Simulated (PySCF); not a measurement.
Method: core-valence-separated Tamm–Dancoff BHandHLYP/aug-pcX-1 (pcseg-1 on H) in PySCF, non-relativistic, gas phase, PBE0-D3(BJ)/def2-SVP geometry. No empirical shift is added; at this level the pattern usually sits a few eV under experiment.

Main lines of an unknown, eV (oscillator strength): C K: 283.9 (0.117), 283.9 (0.075), 284.0 (0.042), 286.1 (0.012), 286.2 (0.027). Listed: the first five lines at most of each edge with a tenth or more of its strongest line's intensity; roots within 0.03 eV on the same or equivalent atoms are summed. Only the lowest roots were sought, and the top ones are left out.

Question: Which candidate gives them?
A. `CC#CCC`
B. `C=CCC=C`
C. `C1C2(C1)CC2`
D. `C=C=CCC`

Answer: A. 

- `CC#CCC`: C K: 283.9 (0.117), 283.9 (0.075), 284.0 (0.042), 286.1 (0.012), 286.2 (0.027). First C line listed at 283.9 eV, hole on the alkyne carbon.
- `C=CCC=C`: C K: 282.6 (0.112), 282.7 (0.132), 285.7 (0.019), 286.1 (0.020), 286.1 (0.082). First C line listed at 282.6 eV, hole on the terminal =CH2 carbon.
- `C1CC12CC2`: C K: 285.8 (0.038), 286.1 (0.091), 286.3 (0.088), 286.5 (0.054), 287.0 (0.010). First C line listed at 285.8 eV, hole on the three-membered-ring carbon.
- `C=C=CCC`: C K: 283.0 (0.066), 283.2 (0.056), 283.3 (0.061), 283.4 (0.061), 285.3 (0.008). First C line listed at 283.0 eV, hole on the central carbon of cumulated double bonds.

One conformer each; other structures than these candidates weren't tested.

Timing: 4 timed runs behind this (inputs of 13 atoms) took 9.4 to 33 s of wall time each, on one thread of Arm Neoverse V2 (where recorded). Some hosts were shared with other jobs.
